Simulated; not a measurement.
Geometry optimisation, RKS PBE0-D4/def2-SVP.

Input:

```yaml
crystal:
  periodic: [false, false, false]
  atoms:
    - { symbol: O, position_ang: [-0.59441, 1.01302, -1.20775] }
    - { symbol: S, position_ang: [0.76466, 1.00671, -0.34036] }
    - { symbol: C, position_ang: [0.50598, -0.37265, 0.62718] }
    - { symbol: S, position_ang: [-0.84887, -1.28787, 0.52055] }
    - { symbol: H, position_ang: [-1.13676, 0.2313, -0.91251] }
    - { symbol: H, position_ang: [1.3094, -0.59051, 1.31289] }
basis:
  gaussian: { orbitals: def2-SVP }
hamiltonian:
  xc: pbe0
  dispersion: d4
relax:
  f_tol: 0.015
  max_steps: 40
output:
  orbitals: {}
```

Command:

```bash
$ dft run input.yaml --threads 1 --pin off --max-ram 2048MiB --backend cpu --events-out ev --progress --plain --runs-dir out
```

Where does it end, and by what steps?

The run converged. After 6 steps the energy has fallen by 0.023 eV; O1 moved furthest, 0.03 Å.

```json
{"step": "0", "energy less start (eV)": "0.0000", "largest force component (eV/Å)": "0.627", "accepted": "yes"}
{"step": "1", "energy less start (eV)": "-0.0182", "largest force component (eV/Å)": "0.283", "accepted": "yes"}
{"step": "2", "energy less start (eV)": "-0.0224", "largest force component (eV/Å)": "0.102", "accepted": "yes"}
{"step": "3", "energy less start (eV)": "-0.0213", "largest force component (eV/Å)": "0.151", "accepted": "no"}
{"step": "4", "energy less start (eV)": "-0.0226", "largest force component (eV/Å)": "0.125", "accepted": "yes"}
{"step": "5", "energy less start (eV)": "-0.0230", "largest force component (eV/Å)": "0.017", "accepted": "yes"}
{"step": "6", "energy less start (eV)": "-0.0230", "largest force component (eV/Å)": "0.002", "accepted": "yes"}
```

```xyz
6
Properties=species:S:1:pos:R:3
O -0.598 1.036 -1.230
S 0.759 0.990 -0.331
C 0.495 -0.385 0.630
S -0.851 -1.314 0.539
H -1.137 0.250 -0.926
H 1.332 -0.578 1.319
```

Run time: 17 s on 1 thread of Arm Neoverse V2, on a shared host, peak memory 0.14 GiB.
